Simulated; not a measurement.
**Structure relaxation of PbS2**

Computed with DFT PBE, scalar-relativistic, plane waves, PAW. Cutoff 420 eV, Γ-centred k mesh, Gaussian smearing, no spin polarisation in the final step.

PbS2 was placed on the quartz structure type (P3_221, No. 154), with Pb in place of Si, S in place of O, at a guessed volume.

```yaml
crystal:
  lattice:
    - [6.31889, 0.00000, 0.00000]
    - [-3.15944, 5.47232, 0.00000]
    - [0.00000, 0.00000, 6.95114]
  atoms:
    - { symbol: Pb, position: [0.46870, 0.00000, 0.66667] }
    - { symbol: Pb, position: [0.00000, 0.46870, 0.33333] }
    - { symbol: Pb, position: [0.53130, 0.53130, 0.00000] }
    - { symbol: S, position: [0.41690, 0.26590, 0.11960] }
    - { symbol: S, position: [0.73410, 0.15100, 0.78627] }
    - { symbol: S, position: [0.84900, 0.58310, 0.45293] }
    - { symbol: S, position: [0.26590, 0.41690, 0.88040] }
    - { symbol: S, position: [0.15100, 0.73410, 0.21373] }
    - { symbol: S, position: [0.58310, 0.84900, 0.54707] }
```

Cell and atoms relax at zero pressure; the relaxation can't lower the symmetry of the start. After a coarse first stage the cell is made exact in the group found at 0.06 Å.

Formation energies are uncorrected and refer to the elements' standard structures at the same level.

(1) What does it relax into?

(2) What are its volume, energy, density and gap?

Answers

(1) It keeps P3_221 (No. 154), but not the shape of the type it started on. Conventional cell: a = 7.916 Å, c = 5.009 Å. Pb has 4 S at 2.88–2.92 Å, 2 S at 3.33 Å and 2 S at 3.62 Å; around S lie 1 S at 2.14 Å.

```
Pb S
1.0
     7.91573    0.00000    0.00000
    -3.95786    6.85522    0.00000
     0.00000    0.00000    5.00938
Pb S
3 6
Direct
  0.33185 0.00000 0.66667
  0.00000 0.33185 0.33333
  0.66815 0.66815 0.00000
  0.34939 0.31159 0.20673
  0.68841 0.03780 0.87340
  0.96220 0.65061 0.54006
  0.31159 0.34939 0.79327
  0.03780 0.68841 0.12660
  0.65061 0.96220 0.45994
```

(2) The volume per atom is 30.20 Å³ and the density is 4.97 g/cm³. The energy over the elements is -0.154 eV/atom and the gap on the 6×6×8 mesh is 0.55 eV.

The final run used a 6×6×8 mesh on its 9-atom cell and 0.02 eV smearing. Spin–orbit coupling is left out. Symmetry constrained the relaxation, so the result can be a saddle point.

Cost: 3 runs of about 4.4 core-minutes in all, on Intel Xeon Platinum 8488C (Sapphire Rapids) (shared hosts).